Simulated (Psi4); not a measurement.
**C2F2 (SMILES FC#CF) at BLYP/cc-pVTZ**

What is the vertical ionisation energy of C2F2 at BLYP/cc-pVTZ? 

The calculation is run with Psi4 1.11.

## 1. The system as given

The species is C2F2 (4 atoms), meant as a singlet with charge 0. As SMILES, `FC#CF`. The coordinates come from a PBE0-D4/def2-TZVP relaxation.

Bond lengths: F1–C2 1.277 Å, C2–C3 1.184 Å, C3–F4 1.277 Å. Angles: F1–C2–C3 180.0°, C2–C3–F4 180.0°.

## 2. Energy and gradient at BLYP/cc-pVTZ

calc.py reads:

```python
import psi4

psi4.set_memory(1600000000)
psi4.set_num_threads(1)
psi4.core.set_output_file('c2f2.out', False)

m = psi4.geometry("""
0 1
F     -0.25775864     0.24188494     3.50128456
C     -0.06368377     0.05706973     1.10208828
C      0.11602918    -0.11413946    -1.12136348
F      0.31010406    -0.29895467    -3.52055977
units bohr
symmetry c1
""")

psi4.set_options({
    'basis': 'cc-pVTZ',
    'puream': True,
    'e_convergence': 1e-09,
    'd_convergence': 1e-08,
    'scf_type': 'pk',
    'dft_radial_points': 99,
    'dft_spherical_points': 590,
})

e, wfn = psi4.gradient('blyp', return_wfn=True)
psi4.oeprop(wfn, 'QUADRUPOLE', 'MAYER_INDICES', 'LOWDIN_CHARGES')
print('gradient / Eh bohr^-1')
print(e.np.round(6))
print(f'energy = {wfn.energy():.10f} Eh')
```

Run with:

```bash
$ python calc.py
```

c2f2.out:

```text
[...]
  Running in c1 symmetry.
[...]
  Nuclear repulsion =   95.510997052494545
[...]
  Multiplicity = 1
[...]
  Nalpha       = 15
  Nbeta        = 15
[...]
    Number of basis functions: 120
[...]
   @RKS iter   1:  -275.60164358087104    4.62887e-02   5.93502e-03 DIIS/ADIIS
[...]
   @RKS iter   9:  -275.82684441133006   -4.77485e-12   2.49645e-09 DIIS
[...]
    Orbital Energies [Eh]
    ---------------------
    Doubly Occupied:
       1A    -24.362071     2A    -24.362070     3A    -10.000207
       4A     -9.997806     5A     -1.189893     6A     -1.188760
       7A     -0.706087     8A     -0.579420     9A     -0.552879
      10A     -0.463654    11A     -0.463654    12A     -0.442067
      13A     -0.442067    14A     -0.241452    15A     -0.241452
[...]
  @RKS Final Energy:  -275.82684441133006
   => Energetics <=
    Nuclear Repulsion Energy =             95.5109970524945453
    One-Electron Energy =                -569.4430864097633957
    Two-Electron Energy =                 229.7886966575351266
    DFT Exchange-Correlation Energy =     -31.6834517115963195
    Empirical Dispersion Energy =           0.0000000000000000
    VV10 Nonlocal Energy =                  0.0000000000000000
    Total Energy =                       -275.8268444113300575
[...]
  -Total Gradient:
     Atom            X                  Y                   Z
    ------   -----------------  -----------------  -----------------
       1       -0.000000447877    -0.000000151276    -0.023091120778
       2       -0.000000308749    -0.000000104344    -0.002355570262
       3        0.000000308673     0.000000104261     0.002355730104
       4        0.000000447952     0.000000151359     0.023090960936
[...]
 Multipole Moments:
 ------------------------------------------------------------------------------------
     Multipole            Electronic (a.u.)      Nuclear  (a.u.)        Total (a.u.)
 ------------------------------------------------------------------------------------
 L = 1.  Multiply by 2.5417464519 to convert [e a0] to [Debye]
 Dipole X            :          0.0000000           -0.0000000            0.0000000
 Dipole Y            :          0.0000000           -0.0000000            0.0000000
 Dipole Z            :         -0.0000010            0.0000000           -0.0000010
 Magnitude           :                                                    0.0000010
 L = 2.  Multiply by 1.3450342976 to convert [e a0^2] to [Debye ang]
 Quadrupole XX       :        -15.1503461            0.0000002          -15.1503459
 Quadrupole XY       :         -0.0000001            0.0000001            0.0000000
[...]
```

Standard output:

```text
gradient / Eh bohr^-1
[[-0.       -0.       -0.023091]
 [-0.       -0.       -0.002356]
 [ 0.        0.        0.002356]
 [ 0.        0.        0.023091]]
energy = -275.8268444113 Eh
```

Wall time 18 s (1 thread of Intel Xeon 6975P-C (Granite Rapids), shared host); peak memory 0.74 GiB.

## 3. The doublet cation at the same level

job.py reads:

```python
import psi4

psi4.set_memory(1600000000)
psi4.set_num_threads(1)
psi4.core.set_output_file('output.dat', False)

m = psi4.geometry("""
1 2
F     -0.25775864     0.24188494     3.50128456
C     -0.06368377     0.05706973     1.10208828
C      0.11602918    -0.11413946    -1.12136348
F      0.31010406    -0.29895467    -3.52055977
units au
symmetry c1
""")

psi4.set_options({
    'reference': 'uks',
    'puream': True,
    'e_convergence': 1e-09,
    'd_convergence': 1e-08,
    'scf_type': 'pk',
    'dft_radial_points': 99,
    'dft_spherical_points': 590,
    'maxiter': 100,
})

result, w = psi4.gradient("blyp/cc-pVTZ", molecule=m, return_wfn=True)
psi4.oeprop(w, "MAYER_INDICES", "QUADRUPOLE", "DIPOLE", title="BLYP")
print('gradient / Eh bohr^-1')
print(result.np.round(6))
print(f'energy = {w.energy():.10f} Eh')
```

Run with:

```bash
$ python job.py
```

output.dat, cut to the lines that bear on the results:

```text
[...]
  Running in c1 symmetry.
[...]
  Nuclear repulsion =   95.510997052494545
[...]
  Multiplicity = 2
[...]
  Nalpha       = 15
  Nbeta        = 14
[...]
    Number of basis functions: 120
[...]
   @UKS iter   1:  -275.27526040786609    3.72672e-01   5.03820e-03 ADIIS/DIIS
[...]
   @UKS iter  11:  -275.43144063397267   -1.42109e-12   3.14479e-09 DIIS
[...]
   @S^2 Observed:                7.510861668E-01
[...]
  @UKS Final Energy:  -275.43144063397267
   => Energetics <=
    Nuclear Repulsion Energy =             95.5109970524945453
    One-Electron Energy =                -559.7702758492705470
    Two-Electron Energy =                 220.1193007120660923
    DFT Exchange-Correlation Energy =     -31.2914625492627572
    Empirical Dispersion Energy =           0.0000000000000000
    VV10 Nonlocal Energy =                  0.0000000000000000
    Total Energy =                       -275.4314406339726702
[...]
  -Total Gradient:
     Atom            X                  Y                   Z
    ------   -----------------  -----------------  -----------------
       1       -0.000000568882    -0.000000152131     0.039040029015
       2       -0.000005467350    -0.000001973685    -0.146327613692
       3        0.000005467128     0.000001973447     0.146327467818
       4        0.000000569104     0.000000152368    -0.039039883142
[...]
 Multipole Moments:
 ------------------------------------------------------------------------------------
     Multipole            Electronic (a.u.)      Nuclear  (a.u.)        Total (a.u.)
 ------------------------------------------------------------------------------------
 L = 1.  Multiply by 2.5417464519 to convert [e a0] to [Debye]
 Dipole X            :          0.0000000           -0.0000000           -0.0000000
 Dipole Y            :         -0.0000000           -0.0000000           -0.0000000
 Dipole Z            :          0.0000013            0.0000000            0.0000013
 Magnitude           :                                                    0.0000013
 L = 2.  Multiply by 1.3450342976 to convert [e a0^2] to [Debye ang]
 Quadrupole XX       :        -13.3635137            0.0000002          -13.3635135
 Quadrupole XY       :         -0.3177831            0.0000001           -0.3177830
[...]
```

On the terminal:

```text
gradient / Eh bohr^-1
[[-1.00000e-06 -0.00000e+00  3.90400e-02]
 [-5.00000e-06 -2.00000e-06 -1.46328e-01]
 [ 5.00000e-06  2.00000e-06  1.46327e-01]
 [ 1.00000e-06  0.00000e+00 -3.90400e-02]]
energy = -275.4314406340 Eh
```

Wall time 24 s (1 thread of Intel Xeon 6975P-C (Granite Rapids), shared host); peak memory 0.73 GiB.

## 4. Results

At BLYP/cc-pVTZ:

| quantity | value |
| --- | --- |
| singlet C2F2: total energy | -275.82684 Eh |
| singlet C2F2: dipole moment | 0.00 D |
| singlet C2F2: HOMO energy | -6.57 eV |
| singlet C2F2: LUMO energy | -0.08 eV |
| singlet C2F2: HOMO–LUMO gap | 6.49 eV |
| singlet C2F2: largest force on an atom | 1.187 eV/Å |
| doublet cation: total energy | -275.43144 Eh |
| doublet cation: HOMO energy (highest over α and β) | -15.30 eV |
| doublet cation: LUMO energy (lowest over α and β) | -14.96 eV |
| doublet cation: ⟨S²⟩ | 0.751 |
| doublet cation: largest force on an atom | 7.524 eV/Å |
| vertical ionisation energy (to the doublet cation) | 10.759 eV |

**Reading.** The vertical ionisation energy comes to 10.76 eV (248 kcal/mol). The largest force (singlet C2F2) is 1.19 eV/Å: the shape isn't a stationary point for this species at this level. The negative HOMO energy of the first species, 6.57 eV, lies 4.19 eV below that difference.
